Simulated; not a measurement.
**BFH2O: molecular dynamics**

Purpose: to follow the molecule's vibrations and see whether its bonds hold. The start is relaxed first. Runs: 150 steps of 0.5 fs under a Langevin thermostat at 700 K; 150 steps of 0.5 fs at constant energy, with velocities drawn for 300 K. SMILES of the start: OBF.

Method: RKS r2SCAN-D4/def2-SVP.

## (1) The system as given

Bond lengths: B1–O2 1.410 Å, O2–H3 1.010 Å, B1–F4 1.320 Å, B1–H5 1.190 Å. Angles: B1–O2–H3 109.5°, O2–B1–F4 120.0°, O2–B1–H5 120.0°, F4–B1–H5 120.0°.

Structure file:

```xyz
5

B     0.0000    0.0000    0.0000
O     0.0000    0.0000    1.4100
H    -0.9095   -0.2814    1.7471
F     1.1431    0.0000   -0.6600
H    -1.0305    0.0000   -0.5950
```

## (2) Preparing the start

Contents of input.yaml:

```yaml
crystal:
  periodic: [false, false, false]
  atoms:
    - { symbol: B, position_ang: [0.0, 0.0, 0.0] }
    - { symbol: O, position_ang: [0.0, 0.0, 1.41] }
    - { symbol: H, position_ang: [-0.9095, -0.2814, 1.7471] }
    - { symbol: F, position_ang: [1.1431, 0.0, -0.66] }
    - { symbol: H, position_ang: [-1.0305, 0.0, -0.595] }
basis:
  gaussian: { orbitals: def2-SVP }
hamiltonian:
  xc: r2scan
  dispersion: d4
relax:
  f_tol: 0.02
  max_steps: 40
```

Launch:

```sh
$ dft run input.yaml --threads 1 --pin off --max-ram 2048MiB --backend cpu --events-out ev --progress --plain --runs-dir out
```

Standard output (excerpt; [...] marks lines left out):

```text
Warning: RAYON_NUM_THREADS=1 ignored (pool sized by the plan → 1); use --threads N
[...]
Functional definition: r2SCAN
[...]
561 factors; their error is unknown
[...]
mean field -5468.54925176 eV, -200.9654782863 hartree, gradient 2.0e-5 eV, S^2 0.000000; 0 other end points of the search recorded, 0 dependent functions left out
[...]
reference -5468.54925901 eV, -200.9654785529 hartree; 12, 12 occupied and 40, 40 virtual orbitals, 561 factors
relax step   1: F+E_penalty+E_count = -5468.55874722 eV  Δ(F+E_penalty+E_count) = +0.000e0 eV  max|allowed force component| = 2.292e0 eV/Å  Δτ_max = 0.0000 Å  (23 SCF iters, accepted)
[...]
relax step   5: F+E_penalty+E_count = -5468.73770015 eV  Δ(F+E_penalty+E_count) = -1.285e-3 eV  max|allowed force component| = 2.598e-1 eV/Å  Δτ_max = 0.0145 Å  (26 SCF iters, accepted)
[...]
relax step   6: F+E_penalty+E_count = -5468.73897875 eV  Δ(F+E_penalty+E_count) = -1.279e-3 eV  max|allowed force component| = 8.066e-3 eV/Å  Δτ_max = 0.0048 Å  (27 SCF iters, accepted)
561 factors; their error is unknown
[...]
mean field -5468.72946676 eV, -200.9721010654 hartree, gradient 1.6e-5 eV, S^2 0.000000; 1 other end points of the search recorded, 0 dependent functions left out
[...]
reference -5468.72947398 eV, -200.9721013308 hartree; 12, 12 occupied and 40, 40 virtual orbitals, 561 factors
Total energy: -5468.73898597 eV, -200.9724508901 hartree
Atom 0 at    -0.025020    -0.027738     0.019987 Å, force     0.007247    -0.000654     0.004474 eV/Å
Atom 1 at     0.006757    -0.113390     1.364012 Å, force     0.000359     0.000273     0.002799 eV/Å
Atom 2 at    -0.872209    -0.172856     1.755735 Å, force    -0.000491    -0.000260     0.000752 eV/Å
Atom 3 at     1.138878     0.058344    -0.609519 Å, force     0.000951     0.000244    -0.001548 eV/Å
Atom 4 at    -1.045306    -0.025760    -0.628116 Å, force    -0.008066     0.000398    -0.006477 eV/Å
Dipole moment:    -0.467236    -0.031167     0.201265 e Å
```

It took 14 s on 1 thread of Arm Neoverse V1, shared host; peak memory 0.13 GiB.

The steps of the relaxation:

```tsv
step	energy from step 1 (eV)	largest force component (eV/Å)
1	0.0000	2.2925
2	-0.1187	1.6233
3	-0.1497	1.3224
4	-0.1777	0.2797
5	-0.1790	0.2598
6	-0.1802	0.0081
```

Step 1 is the start.

After: Bond lengths: B1–O2 1.347 Å, O2–H3 0.964 Å, B1–F4 1.326 Å, B1–H5 1.209 Å. Angles: B1–O2–H3 112.8°, O2–B1–F4 117.2°, O2–B1–H5 123.7°, F4–B1–H5 119.1°.

## (3) Run 1

150 steps of 0.5 fs under a Langevin thermostat at 700 K, from the relaxed start.

Contents of input.yaml:

```yaml
crystal:
  periodic: [false, false, false]
  atoms:
    - { symbol: B, position_ang: [-0.02502, -0.027738, 0.019987] }
    - { symbol: O, position_ang: [0.006757, -0.11339, 1.364012] }
    - { symbol: H, position_ang: [-0.872209, -0.172856, 1.755735] }
    - { symbol: F, position_ang: [1.138878, 0.058344, -0.609519] }
    - { symbol: H, position_ang: [-1.045306, -0.02576, -0.628116] }
basis:
  gaussian: { orbitals: def2-SVP }
hamiltonian:
  xc: r2scan
  dispersion: d4
md:
  timestep: 0.5
  n_steps: 150
  ensemble: nvt_langevin
  temperature: 700.0
  initial_velocities: maxwell_boltzmann
  seed: 901896
  friction: 0.005
```

Launch:

```sh
$ dft run input.yaml --threads 1 --pin off --max-ram 2048MiB --backend cpu --events-out ev --progress --plain --runs-dir out
```

Standard output (excerpt; [...] marks lines left out):

```text
Warning: RAYON_NUM_THREADS=1 ignored (pool sized by the plan → 1); use --threads N
[...]
[... 1 set-up line as earlier in the session ...]
[...]
561 factors; their error is unknown
[...]
mean field -5468.72946809 eV, -200.9721011144 hartree, gradient 2.6e-5 eV, S^2 0.000000; 0 other end points of the search recorded, 0 dependent functions left out
[...]
reference -5468.72947532 eV, -200.9721013800 hartree; 12, 12 occupied and 40, 40 virtual orbitals, 561 factors
md step     0: t =     0.00 fs  T =   560.0 K  F+E_penalty+E_count = -5468.73898008 eV  E_kin = 0.361928 eV  (23 SCF iters)
[...]
md step    19: t =     9.50 fs  T =   387.3 K  F+E_penalty+E_count = -5468.64454522 eV  E_kin = 0.250314 eV  (27 SCF iters)
[...]
md step    38: t =    19.00 fs  T =   388.2 K  F+E_penalty+E_count = -5468.64282919 eV  E_kin = 0.250926 eV  (26 SCF iters)
[...]
md step    57: t =    28.50 fs  T =   236.0 K  F+E_penalty+E_count = -5468.60725578 eV  E_kin = 0.152502 eV  (26 SCF iters)
[...]
md step    74: t =    37.00 fs  T =   354.3 K  F+E_penalty+E_count = -5468.62101661 eV  E_kin = 0.229000 eV  (27 SCF iters)
md step    75: t =    37.50 fs  T =   312.3 K  F+E_penalty+E_count = -5468.60368946 eV  E_kin = 0.201851 eV  (27 SCF iters)
```

## (4) More of the same log: dynamics from the start

Output, continued (excerpt; [...] marks lines left out):

```text
md step    76: t =    38.00 fs  T =   285.9 K  F+E_penalty+E_count = -5468.58897837 eV  E_kin = 0.184753 eV  (27 SCF iters)
[...]
md step    94: t =    47.00 fs  T =   340.0 K  F+E_penalty+E_count = -5468.59466542 eV  E_kin = 0.219749 eV  (27 SCF iters)
[...]
md step   112: t =    56.00 fs  T =   526.2 K  F+E_penalty+E_count = -5468.63063706 eV  E_kin = 0.340078 eV  (27 SCF iters)
[...]
md step   130: t =    65.00 fs  T =   402.3 K  F+E_penalty+E_count = -5468.54824782 eV  E_kin = 0.260027 eV  (27 SCF iters)
[...]
md step   148: t =    74.00 fs  T =   357.4 K  F+E_penalty+E_count = -5468.51250945 eV  E_kin = 0.231007 eV  (26 SCF iters)
[...]
md step   149: t =    74.50 fs  T =   410.5 K  F+E_penalty+E_count = -5468.51823026 eV  E_kin = 0.265321 eV  (27 SCF iters)
[...]
md step   150: t =    75.00 fs  T =   454.1 K  F+E_penalty+E_count = -5468.52670410 eV  E_kin = 0.293509 eV  (24 SCF iters)
Total energy: -5468.52671129 eV, -200.9646499392 hartree
Atom 0 at     0.250918    -0.433471     0.220307 Å, force    -1.721598    -0.814512     2.390920 eV/Å
Atom 1 at    -0.252386     0.161671     1.353271 Å, force     0.705997    -0.110349    -1.028969 eV/Å
Atom 2 at    -0.618044    -0.568416     1.835457 Å, force    -0.846341    -0.410973     0.848154 eV/Å
Atom 3 at     1.102341     0.248460    -0.434356 Å, force     1.532221     1.043664    -1.831576 eV/Å
Atom 4 at    -0.095012    -1.583097    -0.014569 Å, force     0.329722     0.292169    -0.378530 eV/Å
Dipole moment:    -0.187896    -0.330953     0.152195 e Å
```

Wall time 4.2 min (1 thread of Arm Neoverse V1, shared host); peak memory 0.1 GiB.

## (5) The trajectory

One step in 8; energies are changes from step 0:

```tsv
time (fs)	T (K)	potential energy change (meV/atom)
0.0	560	0.0
4.0	364	21.1
8.0	387	22.5
12.0	339	22.2
16.0	301	29.7
20.0	401	14.7
24.0	296	22.1
28.0	212	27.6
32.0	467	7.3
36.0	470	16.0
40.0	254	34.9
44.0	382	25.3
48.0	364	30.9
52.0	492	23.3
56.0	526	21.7
60.0	310	51.4
64.0	371	46.4
68.0	578	20.8
72.0	369	46.6
75.0	454	42.5
```

time (fs), T (K) and a bar:
```
      0.0        560 #############################
      3.5        423 #################
      6.5        325 ########
     10.0        383 #############
     13.0        325 ########
     16.5        316 #######
     19.5        400 ###############
     23.0        355 ###########
     26.0        239 #
     29.5        284 #####
     32.5        526 ##########################
     36.0        470 #####################
     39.0        233 
     42.5        313 #######
     45.5        344 ##########
     49.0        393 ##############
     52.0        492 #######################
     55.5        536 ###########################
     58.5        430 #################
     62.0        293 #####
     65.0        402 ###############
     68.5        572 ##############################
     71.5        389 ##############
     75.0        454 ####################
```

## (6) Snapshots as a file

Extended XYZ, with forces in eV/Å:

```xyz
5
time_fs=9.5 T=387 dE=0.0944
B    -0.037   -0.091    0.000   -0.136   -0.624    0.654
O     0.010   -0.066    1.343   -0.654   -0.344    0.610
H    -0.792   -0.451    1.734    0.188    0.405   -0.019
F     1.136    0.079   -0.556    0.422    0.379   -1.006
H    -1.048   -0.374   -0.604    0.180    0.184   -0.239
5
time_fs=19.0 T=388 dE=0.0962
B    -0.036   -0.207    0.038    1.275    0.144   -1.698
O    -0.017   -0.039    1.350   -0.526   -0.323    1.286
H    -0.757   -0.420    1.845    0.064    0.269   -0.240
F     1.148    0.115   -0.553   -1.055   -0.201    0.126
H    -0.939   -0.604   -0.696    0.242    0.111    0.526
5
time_fs=28.0 T=212 dE=0.1378
B     0.036   -0.278    0.004   -1.536    0.156    2.387
O    -0.063   -0.012    1.377    0.228   -0.394   -1.382
H    -0.811   -0.316    1.916    0.153   -0.013   -0.724
F     1.128    0.150   -0.556    0.884    0.235   -0.544
H    -0.840   -0.795   -0.674    0.272    0.016    0.263
5
time_fs=37.5 T=312 dE=0.1353
B     0.053   -0.311    0.118    1.988    0.129   -2.992
O    -0.092    0.006    1.369   -1.185    0.368    2.044
H    -0.981   -0.304    1.626    0.460    0.124    0.426
F     1.136    0.189   -0.543   -0.858   -0.430    0.637
H    -0.662   -1.026   -0.515   -0.405   -0.191   -0.116
5
time_fs=47.0 T=340 dE=0.1443
B     0.126   -0.328    0.097   -1.193   -0.626    2.401
O    -0.134    0.054    1.402   -0.472   -0.235   -1.314
H    -1.007   -0.336    1.593    0.462    0.147    0.388
F     1.119    0.205   -0.517    1.305    0.714   -0.939
H    -0.531   -1.226   -0.356   -0.102   -0.001   -0.536
5
time_fs=56.0 T=526 dE=0.1083
B     0.135   -0.401    0.161    0.355    1.226    0.393
O    -0.193    0.105    1.406    0.407   -0.570   -1.120
H    -0.885   -0.327    1.934    0.281   -0.022   -0.572
F     1.132    0.239   -0.514   -0.993   -0.597    0.946
H    -0.404   -1.305   -0.441   -0.049   -0.037    0.354
5
time_fs=65.5 T=439 dE=0.1735
B     0.186   -0.422    0.236    0.866    0.742   -2.008
O    -0.227    0.121    1.358    0.594    1.138    0.989
H    -0.678   -0.378    2.025   -0.631   -0.573    0.221
F     1.120    0.261   -0.484   -0.692   -0.491    0.774
H    -0.284   -1.357   -0.315   -0.137   -0.817    0.023
5
time_fs=75.0 T=454 dE=0.2123
B     0.251   -0.433    0.220   -1.722   -0.815    2.391
O    -0.252    0.162    1.353    0.706   -0.110   -1.029
H    -0.618   -0.568    1.835   -0.846   -0.411    0.848
F     1.102    0.248   -0.434    1.532    1.044   -1.832
H    -0.095   -1.583   -0.015    0.330    0.292   -0.379
```

On run 1: Against a set 700 K the second half averages 398 K with a spread of 95 K; 34 meV/atom has gone into potential energy, and a thermostat that acts over some 200 fs has not made it up in 75 fs. The bonding pattern survives the run.

## (7) Run 2

150 steps of 0.5 fs at constant energy, with velocities drawn for 300 K, from the relaxed start.

Edit input.yaml of step 3 so:

```diff
@@ -16,6 +16,5 @@
   n_steps: 150
-  ensemble: nvt_langevin
-  temperature: 700.0
+  ensemble: nve
+  temperature: 300.0
   initial_velocities: maxwell_boltzmann
-  seed: 901896
-  friction: 0.005
+  seed: 106288
```

Launch:

```sh
$ dft run input.yaml --threads 1 --pin off --max-ram 2048MiB --backend cpu --events-out ev --progress --plain --runs-dir out
```

Standard output (excerpt; [...] marks lines left out):

```text
Warning: RAYON_NUM_THREADS=1 ignored (pool sized by the plan → 1); use --threads N
[...]
[... 1 set-up line as earlier in the session ...]
[...]
561 factors; their error is unknown
[...]
mean field -5468.72946809 eV, -200.9721011144 hartree, gradient 2.6e-5 eV, S^2 0.000000; 0 other end points of the search recorded, 0 dependent functions left out
[...]
reference -5468.72947532 eV, -200.9721013800 hartree; 12, 12 occupied and 40, 40 virtual orbitals, 561 factors
md step     0: t =     0.00 fs  T =   300.0 K  F+E_penalty+E_count = -5468.73898008 eV  E_kin = 0.116334 eV  conserved = -5468.62264608 eV  (23 SCF iters)
[...]
md step    19: t =     9.50 fs  T =    47.7 K  F+E_penalty+E_count = -5468.64051501 eV  E_kin = 0.018480 eV  conserved = -5468.62203467 eV  (28 SCF iters)
[...]
md step    38: t =    19.00 fs  T =   199.3 K  F+E_penalty+E_count = -5468.69930512 eV  E_kin = 0.077295 eV  conserved = -5468.62200989 eV  (27 SCF iters)
[...]
md step    57: t =    28.50 fs  T =    89.2 K  F+E_penalty+E_count = -5468.65656029 eV  E_kin = 0.034579 eV  conserved = -5468.62198127 eV  (26 SCF iters)
[...]
md step    74: t =    37.00 fs  T =   212.2 K  F+E_penalty+E_count = -5468.70442807 eV  E_kin = 0.082271 eV  conserved = -5468.62215732 eV  (26 SCF iters)
md step    75: t =    37.50 fs  T =   219.9 K  F+E_penalty+E_count = -5468.70769798 eV  E_kin = 0.085285 eV  conserved = -5468.62241297 eV  (27 SCF iters)
```

## (8) The output, continued: dynamics from the start

The log, continued (excerpt; [...] marks lines left out):

```text
md step    76: t =    38.00 fs  T =   218.1 K  F+E_penalty+E_count = -5468.70712735 eV  E_kin = 0.084578 eV  conserved = -5468.62254921 eV  (27 SCF iters)
[...]
md step    94: t =    47.00 fs  T =   148.2 K  F+E_penalty+E_count = -5468.67990367 eV  E_kin = 0.057483 eV  conserved = -5468.62242067 eV  (27 SCF iters)
[...]
md step   112: t =    56.00 fs  T =   169.1 K  F+E_penalty+E_count = -5468.68791878 eV  E_kin = 0.065572 eV  conserved = -5468.62234688 eV  (27 SCF iters)
[...]
md step   130: t =    65.00 fs  T =   143.9 K  F+E_penalty+E_count = -5468.67801214 eV  E_kin = 0.055811 eV  conserved = -5468.62220107 eV  (27 SCF iters)
[...]
md step   148: t =    74.00 fs  T =   144.5 K  F+E_penalty+E_count = -5468.67797700 eV  E_kin = 0.056034 eV  conserved = -5468.62194315 eV  (27 SCF iters)
[...]
md step   149: t =    74.50 fs  T =   128.7 K  F+E_penalty+E_count = -5468.67177793 eV  E_kin = 0.049891 eV  conserved = -5468.62188671 eV  (27 SCF iters)
[...]
md step   150: t =    75.00 fs  T =   123.9 K  F+E_penalty+E_count = -5468.66998945 eV  E_kin = 0.048044 eV  conserved = -5468.62194560 eV  (24 SCF iters)
Total energy: -5468.66999666 eV, -200.9699155794 hartree
Atom 0 at    -0.034078    -0.023009     0.009061 Å, force     0.290701    -0.160856     0.521276 eV/Å
Atom 1 at     0.028233    -0.111642     1.346426 Å, force    -1.787359    -0.074980     0.819680 eV/Å
Atom 2 at    -0.907166    -0.171529     1.675489 Å, force     1.288086     0.055748    -0.076485 eV/Å
Atom 3 at     1.128514     0.055182    -0.586418 Å, force     0.605409     0.119524    -0.814417 eV/Å
Atom 4 at    -1.058745    -0.045949    -0.586974 Å, force    -0.396837     0.060564    -0.450054 eV/Å
Dipole moment:    -0.478525    -0.023806     0.150790 e Å
```

Run time: 4.2 min. Hardware: 1 thread of Arm Neoverse V1, shared host; peak memory 0.1 GiB.

## (9) Frames and traces

The trajectory, every 6 steps (energies from step 0):

```tsv
time (fs)	T (K)	potential energy change (meV/atom)	total energy change (meV/atom)
0.0	300	0.0	0.00
3.0	185	9.0	0.11
6.0	86	16.8	0.14
9.0	60	18.7	0.08
12.0	154	11.4	0.04
15.0	176	9.8	0.15
18.0	230	5.5	0.06
21.0	166	10.4	0.04
24.0	56	19.1	0.15
27.0	72	17.8	0.13
30.0	165	10.5	0.05
33.0	236	5.0	0.08
36.0	206	7.5	0.16
39.0	171	10.1	0.06
42.0	71	17.8	0.10
45.0	81	17.2	0.15
48.0	142	12.3	0.11
51.0	239	4.7	0.02
54.0	165	10.6	0.15
57.0	135	12.9	0.12
60.0	109	14.8	0.05
63.0	121	14.0	0.08
66.0	122	13.9	0.16
69.0	231	5.4	0.05
72.0	231	5.4	0.04
75.0	124	13.8	0.14
```

time (fs), T (K) and a bar:
```
      0.0        300 ##############################
      3.5        180 ################
      6.5         75 ####
     10.0         41 
     13.0        199 ##################
     16.5        219 #####################
     19.5        190 #################
     23.0         56 ##
     26.0        103 #######
     29.5        146 ############
     32.5        217 ####################
     36.0        206 ###################
     39.0        171 ###############
     42.5         80 #####
     45.5         99 #######
     49.0        148 ############
     52.0        235 ######################
     55.5        178 ################
     58.5        113 ########
     62.0         73 ####
     65.0        144 ############
     68.5        221 #####################
     71.5        233 ######################
     75.0        124 ##########
```

## (10) Frames from the trajectory

Extended XYZ, with forces in eV/Å:

```xyz
5
time_fs=9.5 T=48 dE=0.0985
B    -0.037   -0.021    0.010    0.838   -0.217    0.584
O     0.026   -0.113    1.345    0.180    0.086    0.152
H    -0.879   -0.165    1.631   -0.729   -0.092    0.819
F     1.132    0.055   -0.587    0.240    0.125   -0.785
H    -1.079   -0.059   -0.534   -0.530    0.098   -0.769
5
time_fs=19.0 T=199 dE=0.0397
B    -0.041   -0.028    0.011    0.062    0.042   -0.116
O     0.015   -0.112    1.352    1.099    0.069   -0.570
H    -0.795   -0.181    1.821   -1.296   -0.086    0.527
F     1.136    0.057   -0.594    0.094    0.010   -0.171
H    -1.033   -0.016   -0.695    0.041   -0.035    0.330
5
time_fs=28.0 T=68 dE=0.0909
B    -0.034   -0.034    0.012   -0.362    0.238   -0.059
O     0.000   -0.112    1.367    1.579    0.073   -1.297
H    -0.772   -0.185    1.893   -1.403   -0.084    0.406
F     1.144    0.059   -0.610   -0.251   -0.095    0.291
H    -1.037    0.010   -0.719    0.437   -0.132    0.660
5
time_fs=37.5 T=220 dE=0.0313
B    -0.019   -0.025    0.028    0.341   -0.055   -0.078
O     0.002   -0.114    1.366    0.588    0.049    0.023
H    -0.896   -0.169    1.682   -0.519   -0.052    0.450
F     1.142    0.058   -0.616   -0.293    0.006    0.074
H    -1.069   -0.040   -0.545   -0.116    0.052   -0.469
5
time_fs=47.0 T=148 dE=0.0591
B    -0.003   -0.021    0.030    0.126   -0.216    0.281
O     0.002   -0.116    1.375   -0.381    0.087   -0.146
H    -0.937   -0.161    1.611    0.226   -0.039    0.469
F     1.132    0.057   -0.620    0.617    0.095   -0.172
H    -1.016   -0.051   -0.581   -0.589    0.073   -0.431
5
time_fs=56.0 T=169 dE=0.0511
B    -0.013   -0.030    0.026   -0.640    0.099   -0.303
O    -0.009   -0.114    1.380    0.038   -0.022   -0.213
H    -0.861   -0.179    1.845    0.334    0.054   -0.554
F     1.143    0.060   -0.627    0.025   -0.060    0.494
H    -1.011   -0.007   -0.701    0.244   -0.070    0.575
5
time_fs=65.5 T=130 dE=0.0667
B    -0.037   -0.034    0.021   -0.016    0.242   -0.455
O    -0.001   -0.112    1.362   -0.408   -0.150    0.749
H    -0.832   -0.186    1.886    0.785    0.113   -0.975
F     1.152    0.060   -0.615   -0.953   -0.124    0.469
H    -1.088   -0.003   -0.629    0.593   -0.081    0.212
5
time_fs=75.0 T=124 dE=0.0690
B    -0.034   -0.023    0.009    0.291   -0.161    0.521
O     0.028   -0.112    1.346   -1.787   -0.075    0.820
H    -0.907   -0.172    1.675    1.288    0.056   -0.076
F     1.129    0.055   -0.586    0.605    0.119   -0.814
H    -1.059   -0.046   -0.587   -0.397    0.061   -0.450
```

Reading of run 2. The temperature starts at 300 K and averages 150 K in the second half, where it ranges from 62 to 245 K. About half is expected from a start at a minimum: kinetic energy passes into potential energy until both shares match. The total energy strays from its start by at most 0.18 meV/atom, 1.6 % of the mean kinetic energy, which is good for a step of 0.5 fs. The bonds all hold.

## (11) Outcome

```
                                 quantity                                    value
                  relaxation of the start                  5 moves, 0.180 eV lower
                            run 1: length                      150 steps of 0.5 fs
  run 1: temperature, first and last step                            560 and 454 K
          run 1: temperature, second half            mean 398 K, from 233 to 600 K
     run 1: potential energy, second half  +34 meV/atom from this run's first step
            run 1: bonds formed or broken                                        0
                            run 2: length                      150 steps of 0.5 fs
  run 2: temperature, first and last step                            300 and 124 K
          run 2: temperature, second half             mean 150 K, from 62 to 245 K
     run 2: potential energy, second half  +12 meV/atom from this run's first step
run 2: largest change of the total energy                            0.18 meV/atom
            run 2: bonds formed or broken                                        0
```

**Reading.** Mean temperatures of the second halves: 398 K, 150 K. No bond formed or broke in any run. 75 fs on 5 atoms is far too short and small for converged averages. The nuclei move classically, without zero-point motion, which matters most for hydrogen.
